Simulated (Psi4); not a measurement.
C2H3O2, charge -1, triplet, geometry from GFN2-xTB of the parent state (a higher spin typed on purpose: for a closed-shell molecule this is an excited state) (a gas-phase anion, which may not be bound at this level).

Psi4 was given this input:
```
memory 2 GB

molecule mol {
-1 3
  C    -1.154129   -0.133685   -0.004759
  O    -0.726708   -1.119467    0.601489
  O     0.009632    0.801733   -0.467424
  C     1.286913    0.412188   -0.148326
  H     1.794436    1.158845    0.491028
  H     1.240270   -0.545558    0.407536
  H     1.905198    0.257566   -1.052575
}

set basis def2-sv(p)
set reference uhf

energy('mp2')
print_variables()
```

**Question.** Predict the SCF-reference <S^2> from MP2/def2-SV(P) (Psi4 1.11).

**Answer.** 2.018

**Question.** What is the computed total energy (MP2/def2-SV(P))?

**Answer.** -454.898525 Ry

**Question.** Give the nuclear repulsion energy at the level MP2/def2-SV(P).

**Answer.** 110.6590 Eh

**Question.** Estimate the MP2 correlation energy that MP2/def2-SV(P) returns for this input.

**Answer.** -0.5938 Eh

A gas-phase anion may not be bound at this level; its values then depend on the basis.

These values belong to the state on which the SCF converged, which isn't shown to be the lowest.
